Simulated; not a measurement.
Program: an electronic-structure code.

Input:

```yaml
crystal:
  periodic: [false, false, false]
  atoms:
    - { symbol: Si, position_ang: [-0.219697, 0.122174, -0.026207] }
    - { symbol: O, position_ang: [-0.108172, 0.082847, 1.588428] }
    - { symbol: H, position_ang: [0.169135, -0.776086, 1.986439] }
    - { symbol: F, position_ang: [1.308834, 0.032833, -0.603991] }
    - { symbol: H, position_ang: [-0.809843, 1.499453, -0.28243] }
    - { symbol: H, position_ang: [-1.142165, -0.963338, -0.483352] }
basis:
  gaussian: { orbitals: def2-SVP }
hamiltonian:
  xc: pbe0
  dispersion: d4
md:
  timestep: 0.5
  n_steps: 25
  ensemble: nve
  temperature: 1500.0
  initial_velocities: maxwell_boltzmann
  seed: 570990
  friction: 0.01
```

Run as:

```bash
$ dft run input.yaml --threads 1 --pin off --max-ram 2048MiB --backend cpu --events-out ev --progress --plain --runs-dir out
```

Task: What happens when this is run?

Result: The input was rejected before any iteration.

```
Error: invalid value for `md.friction`: only applies to ensemble: nvt_langevin or npt_langevin — drop it or switch ensemble
```

Cost: the PBE0-D4/def2-SVP dynamics run behind this (6 atoms in its input) lasted 0.02 s of wall time on one thread of Arm Neoverse V2. The host was shared, and the program was a development build.
